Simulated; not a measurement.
**ZnGa2Te4 (I-4, No. 82; cell taken from a computed entry)**

Computed with r²SCAN (plane waves, PAW).

Settings: plane-wave cutoff 560 eV, 8×8×8 k mesh, Fermi–Dirac smearing 0.01 eV, scalar-relativistic PAW data made under PBE.

Cell (relaxed with PBEsol):

```
Ga2ZnTe4
1.0
   -2.96395     2.96395     5.89184
    2.96395    -2.96395     5.89184
    2.96395     2.96395    -5.89184
Zn Ga Te
1 2 4
Direct
  0.00000   0.00000   0.00000
  0.50000   0.50000   0.00000
  0.25000   0.75000   0.50000
  0.40560   0.90434   0.04028
  0.09566   0.13594   0.50126
  0.86406   0.36532   0.95972
  0.63468   0.59440   0.49874
```

For ZnGa2Te4 (I-4, No. 82; cell taken from a computed entry), the band gap is 1.27 eV and the smallest direct gap on the k points sampled is 1.59 eV.

Note: cell and atoms aren't relaxed at this level (largest force component 0.13 eV/Å, pressure 1.1 GPa); this cell isn't known to be the ambient phase, and symmetry holds it in the calculation.

Spin–orbit coupling is not included; with these elements it can move the gap by several tenths of an eV or more.

Computed values are for the static lattice.
